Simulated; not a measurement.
# C₃H₄O₃: geometry and frequencies at several levels, part 2 of 3

Wanted for C₃H₄O₃: geometry and frequencies at several levels.

Gaussian bases. The steps go on from the part before.

## (7) Relaxation, LDA/def2-SVP

Input file input.yaml:

```yaml
crystal:
  periodic: [false, false, false]
  atoms:
    - { symbol: O, position_ang: [1.98340081, 0.13817474, -0.06993898] }
    - { symbol: C, position_ang: [0.78942198, 0.05501978, -0.02728941] }
    - { symbol: O, position_ang: [0.08830028, -1.11607477, 0.06166637] }
    - { symbol: C, position_ang: [-1.31578073, -0.86710878, 0.09060463] }
    - { symbol: C, position_ang: [-1.42631993, 0.6759752, 0.00448885] }
    - { symbol: O, position_ang: [-0.07167482, 1.11718116, -0.06287567] }
    - { symbol: H, position_ang: [-1.79454776, -1.38269888, -0.76713506] }
    - { symbol: H, position_ang: [-1.73899229, -1.27886427, 1.0298242] }
    - { symbol: H, position_ang: [-1.91123794, 1.12486306, 0.89561332] }
    - { symbol: H, position_ang: [-1.96661962, 1.02011275, -0.90129825] }
basis:
  gaussian: { orbitals: def2-SVP }
hamiltonian:
  xc: lda
relax:
  f_tol: 0.002
  max_steps: 150
```

Started as:

```bash
$ dft run input.yaml --threads 4 --pin off --max-ram 10240MiB --backend cpu --events-out ev --progress --plain --runs-dir out
```

The log of the run:

```text
Warning: RAYON_NUM_THREADS=4 ignored (pool sized by the plan → 4); use --threads N
The last accepted step is kept in <dir> (removed where the run ends without a failure and the disk answers)
Engine: dft, x86_64-unknown-linux-gnu
Functional definition: SPW92
  exchange = slater_x
  correlation = pw_c
1135 factors; their error is unknown
mean field evaluation 1: about -9230.1604 eV, gradient 6.3e1 eV
mean field evaluation 2: about -9212.0542 eV, gradient 1.2e2 eV
mean field evaluation 4: about -9237.9002 eV, gradient 8.5e0 eV
mean field evaluation 8: about -9238.0323 eV, gradient 3.0e-1 eV
mean field evaluation 16: about -9237.9760 eV, gradient 3.1e-4 eV
mean field -9237.97602247 eV, -339.4893571006 hartree, gradient 4.6e-5 eV, S^2 0.000000; 0 other end points of the search recorded, 0 dependent functions left out
the calculation of the forces begins
reference -9237.97604725 eV, -339.4893580113 hartree; 23, 23 occupied and 81, 81 virtual orbitals, 1135 factors
relax step   1: F+E_penalty+E_count = -9237.97602247 eV  Δ(F+E_penalty+E_count) = +0.000e0 eV  max|allowed force component| = 8.487e-1 eV/Å  Δτ_max = 0.0000 Å  (28 SCF iters, accepted)
these checks for a lower state are left out or cut short: starts, cluster_reference, orbital_swaps, neighbouring_geometries, increment
1135 factors; their error is unknown
mean field -9238.00380691 eV, -339.4903781599 hartree, gradient 1.7e-5 eV, S^2 0.000000; 0 other end points of the search recorded, 0 dependent functions left out
the calculation of the forces begins
reference -9238.00383157 eV, -339.4903790665 hartree; 23, 23 occupied and 81, 81 virtual orbitals, 1135 factors
relax step   2: F+E_penalty+E_count = -9238.00380691 eV  Δ(F+E_penalty+E_count) = -2.778e-2 eV  max|allowed force component| = 3.985e-1 eV/Å  Δτ_max = 0.0164 Å  (32 SCF iters, accepted)
these checks for a lower state are left out or cut short: starts, cluster_reference, orbital_swaps, neighbouring_geometries, increment
1135 factors; their error is unknown
mean field evaluation 32: about -9238.0102 eV, gradient 1.6e-5 eV
mean field -9238.01020015 eV, -339.4906131073 hartree, gradient 1.6e-5 eV, S^2 0.000000; 0 other end points of the search recorded, 0 dependent functions left out
the calculation of the forces begins
reference -9238.01022472 eV, -339.4906140103 hartree; 23, 23 occupied and 81, 81 virtual orbitals, 1135 factors
relax step   3: F+E_penalty+E_count = -9238.01020015 eV  Δ(F+E_penalty+E_count) = -6.393e-3 eV  max|allowed force component| = 9.596e-2 eV/Å  Δτ_max = 0.0085 Å  (32 SCF iters, accepted)
these checks for a lower state are left out or cut short: starts, cluster_reference, orbital_swaps, neighbouring_geometries, increment
1135 factors; their error is unknown
mean field -9238.01037578 eV, -339.4906195615 hartree, gradient 1.7e-5 eV, S^2 0.000000; 0 other end points of the search recorded, 0 dependent functions left out
the calculation of the forces begins
reference -9238.01040034 eV, -339.4906204641 hartree; 23, 23 occupied and 81, 81 virtual orbitals, 1135 factors
relax step   4: F+E_penalty+E_count = -9238.01037578 eV  Δ(F+E_penalty+E_count) = -1.756e-4 eV  max|allowed force component| = 4.811e-2 eV/Å  Δτ_max = 0.0040 Å  (32 SCF iters, accepted)
these checks for a lower state are left out or cut short: starts, cluster_reference, orbital_swaps, neighbouring_geometries, increment
1135 factors; their error is unknown
mean field -9238.01045746 eV, -339.4906225632 hartree, gradient 1.7e-5 eV, S^2 0.000000; 0 other end points of the search recorded, 0 dependent functions left out
the calculation of the forces begins
reference -9238.01048201 eV, -339.4906234654 hartree; 23, 23 occupied and 81, 81 virtual orbitals, 1135 factors
relax step   5: F+E_penalty+E_count = -9238.01045746 eV  Δ(F+E_penalty+E_count) = -8.168e-5 eV  max|allowed force component| = 4.383e-3 eV/Å  Δτ_max = 0.0020 Å  (32 SCF iters, accepted)
these checks for a lower state are left out or cut short: starts, cluster_reference, orbital_swaps, neighbouring_geometries, increment
1135 factors; their error is unknown
mean field -9238.01046037 eV, -339.4906226701 hartree, gradient 5.5e-5 eV, S^2 0.000000; 0 other end points of the search recorded, 0 dependent functions left out
the calculation of the forces begins
reference -9238.01048492 eV, -339.4906235726 hartree; 23, 23 occupied and 81, 81 virtual orbitals, 1135 factors
relax step   6: F+E_penalty+E_count = -9238.01046037 eV  Δ(F+E_penalty+E_count) = -2.911e-6 eV  max|allowed force component| = 1.977e-3 eV/Å  Δτ_max = 0.0004 Å  (20 SCF iters, accepted)
these checks for a lower state are left out or cut short: starts, cluster_reference, orbital_swaps, neighbouring_geometries, increment
1135 factors; their error is unknown
mean field -9238.01068626 eV, -339.4906309717 hartree, gradient 1.7e-5 eV, S^2 0.000000; 0 other end points of the search recorded, 0 dependent functions left out
the calculation of the forces begins
reference -9238.01071081 eV, -339.4906318739 hartree; 23, 23 occupied and 81, 81 virtual orbitals, 1135 factors
relax step   7: F+E_penalty+E_count = -9238.01068626 eV  Δ(F+E_penalty+E_count) = -2.259e-4 eV  max|allowed force component| = 7.905e-3 eV/Å  Δτ_max = 0.0186 Å  (30 SCF iters, accepted)
these checks for a lower state are left out or cut short: starts, cluster_reference, orbital_swaps, neighbouring_geometries, increment
1135 factors; their error is unknown
mean field evaluation 64: about -9238.0113 eV, gradient 1.7e-5 eV
mean field -9238.01134968 eV, -339.4906553519 hartree, gradient 1.7e-5 eV, S^2 0.000000; 0 other end points of the search recorded, 0 dependent functions left out
the calculation of the forces begins
reference -9238.01137422 eV, -339.4906562534 hartree; 23, 23 occupied and 81, 81 virtual orbitals, 1135 factors
relax step   8: F+E_penalty+E_count = -9238.01134968 eV  Δ(F+E_penalty+E_count) = -6.634e-4 eV  max|allowed force component| = 2.236e-2 eV/Å  Δτ_max = 0.0189 Å  (30 SCF iters, accepted)
these checks for a lower state are left out or cut short: starts, cluster_reference, orbital_swaps, neighbouring_geometries, increment
1135 factors; their error is unknown
mean field -9238.01248398 eV, -339.4906970365 hartree, gradient 1.6e-5 eV, S^2 0.000000; 0 other end points of the search recorded, 0 dependent functions left out
the calculation of the forces begins
reference -9238.01250847 eV, -339.4906979364 hartree; 23, 23 occupied and 81, 81 virtual orbitals, 1135 factors
relax step   9: F+E_penalty+E_count = -9238.01248398 eV  Δ(F+E_penalty+E_count) = -1.134e-3 eV  max|allowed force component| = 5.275e-2 eV/Å  Δτ_max = 0.0204 Å  (30 SCF iters, accepted)
these checks for a lower state are left out or cut short: starts, cluster_reference, orbital_swaps, neighbouring_geometries, increment
1135 factors; their error is unknown
mean field -9238.01482570 eV, -339.4907830930 hartree, gradient 1.6e-5 eV, S^2 0.000000; 0 other end points of the search recorded, 0 dependent functions left out
the calculation of the forces begins
reference -9238.01485007 eV, -339.4907839888 hartree; 23, 23 occupied and 81, 81 virtual orbitals, 1135 factors
relax step  10: F+E_penalty+E_count = -9238.01482570 eV  Δ(F+E_penalty+E_count) = -2.342e-3 eV  max|allowed force component| = 8.551e-2 eV/Å  Δτ_max = 0.0318 Å  (30 SCF iters, accepted)
these checks for a lower state are left out or cut short: starts, cluster_reference, orbital_swaps, neighbouring_geometries, increment
1135 factors; their error is unknown
mean field -9238.01603662 eV, -339.4908275937 hartree, gradient 1.7e-5 eV, S^2 0.000000; 0 other end points of the search recorded, 0 dependent functions left out
the calculation of the forces begins
reference -9238.01606101 eV, -339.4908284901 hartree; 23, 23 occupied and 81, 81 virtual orbitals, 1135 factors
relax step  11: F+E_penalty+E_count = -9238.01603662 eV  Δ(F+E_penalty+E_count) = -1.211e-3 eV  max|allowed force component| = 3.597e-2 eV/Å  Δτ_max = 0.0057 Å  (32 SCF iters, accepted)
these checks for a lower state are left out or cut short: starts, cluster_reference, orbital_swaps, neighbouring_geometries, increment
1135 factors; their error is unknown
mean field -9238.01897767 eV, -339.4909356752 hartree, gradient 2.0e-5 eV, S^2 0.000000; 0 other end points of the search recorded, 0 dependent functions left out
the calculation of the forces begins
reference -9238.01900198 eV, -339.4909365687 hartree; 23, 23 occupied and 81, 81 virtual orbitals, 1135 factors
relax step  12: F+E_penalty+E_count = -9238.01897767 eV  Δ(F+E_penalty+E_count) = -2.941e-3 eV  max|allowed force component| = 6.863e-2 eV/Å  Δτ_max = 0.0265 Å  (30 SCF iters, accepted)
these checks for a lower state are left out or cut short: starts, cluster_reference, orbital_swaps, neighbouring_geometries, increment
1135 factors; their error is unknown
mean field evaluation 96: about -9238.0374 eV, gradient 2.4e-1 eV
mean field -9238.03747904 eV, -339.4916155880 hartree, gradient 1.6e-5 eV, S^2 0.000000; 0 other end points of the search recorded, 0 dependent functions left out
the calculation of the forces begins
reference -9238.03750317 eV, -339.4916164749 hartree; 23, 23 occupied and 81, 81 virtual orbitals, 1135 factors
relax step  13: F+E_penalty+E_count = -9238.03747904 eV  Δ(F+E_penalty+E_count) = -1.850e-2 eV  max|allowed force component| = 1.939e-1 eV/Å  Δτ_max = 0.1503 Å  (35 SCF iters, accepted)
these checks for a lower state are left out or cut short: starts, cluster_reference, orbital_swaps, neighbouring_geometries, increment
1135 factors; their error is unknown
mean field -9238.02917402 eV, -339.4913103843 hartree, gradient 1.2e-5 eV, S^2 0.000000; 0 other end points of the search recorded, 0 dependent functions left out
the calculation of the forces begins
reference -9238.02919767 eV, -339.4913112535 hartree; 23, 23 occupied and 81, 81 virtual orbitals, 1135 factors
relax step  14: F+E_penalty+E_count = -9238.02917402 eV  Δ(F+E_penalty+E_count) = +8.305e-3 eV  max|allowed force component| = 3.232e-1 eV/Å  Δτ_max = 0.0948 Å  (29 SCF iters, rejected (line search))
these checks for a lower state are left out or cut short: starts, cluster_reference, orbital_swaps, neighbouring_geometries, increment
1135 factors; their error is unknown
mean field -9238.03946715 eV, -339.4916886496 hartree, gradient 1.6e-5 eV, S^2 0.000000; 0 other end points of the search recorded, 0 dependent functions left out
the calculation of the forces begins
reference -9238.03949126 eV, -339.4916895357 hartree; 23, 23 occupied and 81, 81 virtual orbitals, 1135 factors
relax step  15: F+E_penalty+E_count = -9238.03946715 eV  Δ(F+E_penalty+E_count) = -1.988e-3 eV  max|allowed force component| = 1.613e-1 eV/Å  Δτ_max = 0.0320 Å  (31 SCF iters, accepted)
these checks for a lower state are left out or cut short: starts, cluster_reference, orbital_swaps, neighbouring_geometries, increment
1135 factors; their error is unknown
mean field -9238.03974319 eV, -339.4916987941 hartree, gradient 1.6e-5 eV, S^2 0.000000; 0 other end points of the search recorded, 0 dependent functions left out
the calculation of the forces begins
reference -9238.03976728 eV, -339.4916996795 hartree; 23, 23 occupied and 81, 81 virtual orbitals, 1135 factors
relax step  16: F+E_penalty+E_count = -9238.03974319 eV  Δ(F+E_penalty+E_count) = -2.760e-4 eV  max|allowed force component| = 4.946e-2 eV/Å  Δτ_max = 0.0034 Å  (32 SCF iters, accepted)
these checks for a lower state are left out or cut short: starts, cluster_reference, orbital_swaps, neighbouring_geometries, increment
1135 factors; their error is unknown
mean field -9238.03976095 eV, -339.4916994467 hartree, gradient 8.7e-5 eV, S^2 0.000000; 0 other end points of the search recorded, 0 dependent functions left out
the calculation of the forces begins
reference -9238.03978503 eV, -339.4917003318 hartree; 23, 23 occupied and 81, 81 virtual orbitals, 1135 factors
relax step  17: F+E_penalty+E_count = -9238.03976095 eV  Δ(F+E_penalty+E_count) = -1.776e-5 eV  max|allowed force component| = 1.095e-3 eV/Å  Δτ_max = 0.0006 Å  (21 SCF iters, accepted)
1135 factors; their error is unknown
mean field evaluation 128: about -9230.0563 eV, gradient 6.4e1 eV
mean field -9238.03976095 eV, -339.4916994467 hartree, gradient 8.7e-5 eV, S^2 0.000000; 1 other end points of the search recorded, 0 dependent functions left out
the calculation of the forces begins
reference -9238.03978503 eV, -339.4917003318 hartree; 23, 23 occupied and 81, 81 virtual orbitals, 1135 factors
Total energy: -9238.03978503 eV, -339.4917003318 hartree
Atom 0 at     1.942445     0.135338    -0.068070 Å, force    -0.000134    -0.000001    -0.000013 eV/Å
Atom 1 at     0.756029     0.052657    -0.026706 Å, force     0.000175     0.000115    -0.000045 eV/Å
Atom 2 at     0.043795    -1.078033    -0.241645 Å, force    -0.000472    -0.000888     0.000160 eV/Å
Atom 3 at    -1.306394    -0.851116     0.093101 Å, force    -0.000872    -0.000444    -0.000780 eV/Å
Atom 4 at    -1.415028     0.661420     0.001192 Å, force    -0.000359     0.000160     0.000718 eV/Å
Atom 5 at    -0.089351     1.074804     0.242539 Å, force    -0.000282     0.001095    -0.000122 eV/Å
Atom 6 at    -1.967339    -1.393257    -0.614533 Å, force     0.000573     0.000304     0.000564 eV/Å
Atom 7 at    -1.502148    -1.226626     1.125514 Å, force     0.000427    -0.000336     0.000167 eV/Å
Atom 8 at    -2.093971     1.110217     0.755598 Å, force     0.000454    -0.000425    -0.000612 eV/Å
Atom 9 at    -1.732090     1.001176    -1.013330 Å, force     0.000490     0.000419    -0.000037 eV/Å
Dipole moment:    -1.051164    -0.073251     0.036674 e Å
```

It took 46 s on 4 threads of AMD EPYC (Zen 3), shared host; peak memory 0.15 GiB.

Step by step:

| step | energy from step 1 (eV) | largest force component (eV/Å) |
| --- | --- | --- |
| 1 | 0.0000 | 0.8487 |
| 2 | -0.0278 | 0.3985 |
| 3 | -0.0342 | 0.0960 |
| 4 | -0.0344 | 0.0481 |
| 5 | -0.0344 | 0.0044 |
| 6 | -0.0344 | 0.0020 |
| 7 | -0.0347 | 0.0079 |
| 8 | -0.0353 | 0.0224 |
| 9 | -0.0365 | 0.0527 |
| 10 | -0.0388 | 0.0855 |
| 11 | -0.0400 | 0.0360 |
| 12 | -0.0430 | 0.0686 |
| 13 | -0.0615 | 0.1939 |
| 14 | -0.0532 | 0.3232 |
| 15 | -0.0634 | 0.1613 |
| 16 | -0.0637 | 0.0495 |
| 17 | -0.0637 | 0.0011 |

Step 1 is the start. Step 14 was tried and not accepted.

Before: Bond lengths: O1–C2 1.198 Å, C2–O3 1.368 Å, O3–C4 1.426 Å, C4–C5 1.549 Å, C2–O6 1.368 Å, C5–O6 1.426 Å, C4–H7 1.109 Å, C4–H8 1.109 Å, C5–H9 1.109 Å, C5–H10 1.109 Å. Angles (14 of 17 angles, heavy atoms first): O1–C2–O3 124.9°, O1–C2–O6 124.9°, O3–C2–O6 110.1°, C2–O3–C4 110.9°, O3–C4–C5 104.1°, C4–C5–O6 104.1°, C2–O6–C5 110.9°, O3–C4–H7 109.1°, O3–C4–H8 109.1°, C5–C4–H7 112.9°, C5–C4–H8 112.9°, C4–C5–H9 112.9°, C4–C5–H10 112.9°, O6–C5–H9 109.1°.

After: Bond lengths: O1–C2 1.190 Å, C2–O3 1.353 Å, O3–C4 1.409 Å, C4–C5 1.519 Å, C2–O6 1.353 Å, C5–O6 1.409 Å, C4–H7 1.110 Å, C4–H8 1.116 Å, C5–H9 1.110 Å, C5–H10 1.116 Å. Angles (14 of 17 angles, heavy atoms first): O1–C2–O3 125.3°, O1–C2–O6 125.3°, O3–C2–O6 109.5°, C2–O3–C4 109.4°, O3–C4–C5 102.4°, C4–C5–O6 102.4°, C2–O6–C5 109.4°, O3–C4–H7 109.9°, O3–C4–H8 109.5°, C5–C4–H7 113.9°, C5–C4–H8 112.2°, C4–C5–H9 113.9°, C4–C5–H10 112.2°, O6–C5–H9 109.9°.

## (8) Frequencies, LDA/def2-SVP

Input file input.yaml:

```yaml
crystal:
  periodic: [false, false, false]
  atoms:
    - { symbol: O, position_ang: [1.94244495, 0.1353377, -0.06807026] }
    - { symbol: C, position_ang: [0.75602878, 0.05265718, -0.02670607] }
    - { symbol: O, position_ang: [0.04379538, -1.07803293, -0.24164507] }
    - { symbol: C, position_ang: [-1.30639415, -0.85111575, 0.09310125] }
    - { symbol: C, position_ang: [-1.41502754, 0.6614204, 0.0011917] }
    - { symbol: O, position_ang: [-0.08935077, 1.07480358, 0.24253921] }
    - { symbol: H, position_ang: [-1.9673386, -1.39325693, -0.61453311] }
    - { symbol: H, position_ang: [-1.50214757, -1.22662601, 1.12551386] }
    - { symbol: H, position_ang: [-2.09397094, 1.11021659, 0.75559829] }
    - { symbol: H, position_ang: [-1.73208956, 1.00117615, -1.01332979] }
basis:
  gaussian: { orbitals: def2-SVP }
hamiltonian:
  xc: lda
phonons: {}
```

Started as:

```bash
$ dft run input.yaml --threads 4 --pin off --max-ram 10240MiB --backend cpu --events-out ev --progress --plain --runs-dir out
```

The log of the run, cut to the lines that bear on the results:

```text
Warning: RAYON_NUM_THREADS=4 ignored (pool sized by the plan → 4); use --threads N
[...]
[... 1 set-up line as earlier in the session ...]
[...]
1135 factors; their error is unknown
[...]
mean field -9238.03976075 eV, -339.4916994394 hartree, gradient 7.1e-5 eV, S^2 0.000000; 0 other end points of the search recorded, 0 dependent functions left out
[...]
reference -9238.03978485 eV, -339.4917003251 hartree; 23, 23 occupied and 81, 81 virtual orbitals, 1135 factors
[...]
Atom 7 at    -1.502148    -1.226626     1.125514 Å, force     0.000381    -0.000338     0.000168 eV/Å
Atom 8 at    -2.093971     1.110217     0.755598 Å, force     0.000459    -0.000414    -0.000617 eV/Å
Atom 9 at    -1.732090     1.001176    -1.013330 Å, force     0.000443     0.000414    -0.000035 eV/Å
Dipole moment:    -1.051165    -0.073252     0.036674 e Å
Vibrations: 191.73 193.62 525.32 669.25 723.49 757.45 878.37 916.63 958.71 1084.13 1097.53 1140.76 1148.01 1191.46 1193.45 1327.07 1341.55 1425.09 1428.31 1961.38 2953.77 2960.15 3049.07 3055.74 cm⁻¹, zero-point energy 1.994411 eV
```

It took 80 s on 4 threads of AMD EPYC (Zen 3), shared host; peak memory 0.14 GiB.

Harmonic frequencies (cm⁻¹; negative: imaginary): 192, 194, 525, 669, 723, 757, 878, 917, 959, 1084, 1098, 1141, 1148, 1191, 1193, 1327, 1342, 1425, 1428, 1961, 2954, 2960, 3049, 3056.

(Continued in part 3 of 3.)
